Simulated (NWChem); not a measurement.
A series in which one site is exchanged, each optimised at PBE0/def2-SVP with NWChem, gas phase unless a solvent is named. For some, no frequency run checked for a minimum. def2 effective core potentials on Zr; no spin-orbit coupling.

A: FC(F)F (CHF$_{3}$; site = C)
B: [F][GeH]([F])[F] (GeHF₃; site = Ge)
C: [F][ZrH]([F])[F] (ZrHF3; site = Zr)
D: [F][TiH]([F])[F] (TiHF$_{3}$; site = Ti)

```json
[
 {"quantity": "dipole (D), PBE0/def2-SVP", "A": "___", "B": "2.46", "C": "0.09", "D": "0.11"},
 {"quantity": "orbital gap (eV), PBE0/def2-SVP", "A": "___", "B": "10.87", "C": "7.29", "D": "6.72"},
 {"quantity": "vertical ionisation energy, ΔSCF, CAM-B3LYP/def2-SVP (eV)", "A": "___", "B": "14.11", "C": "11.77", "D": "12.41"},
 {"quantity": "static polarisability, CAM-B3LYP/def2-SVPD (bohr³)", "A": "___", "B": "28.1", "C": "39.2", "D": "35.1"},
 {"quantity": "lowest singlet excitation, CAM-B3LYP/def2-SVPD, TDA (eV)", "A": "___", "B": "9.69", "C": "5.53", "D": "4.31"}
]
```

Task: Complete the blanks.

Result: 
- dipole (D), PBE0/def2-SVP, A: 1.50
- orbital gap (eV), PBE0/def2-SVP, A: 13.52
- vertical ionisation energy, ΔSCF, CAM-B3LYP/def2-SVP (eV), A: 14.40
- static polarisability, CAM-B3LYP/def2-SVPD (bohr³), A: 18.3
- lowest singlet excitation, CAM-B3LYP/def2-SVPD, TDA (eV), A: 11.00
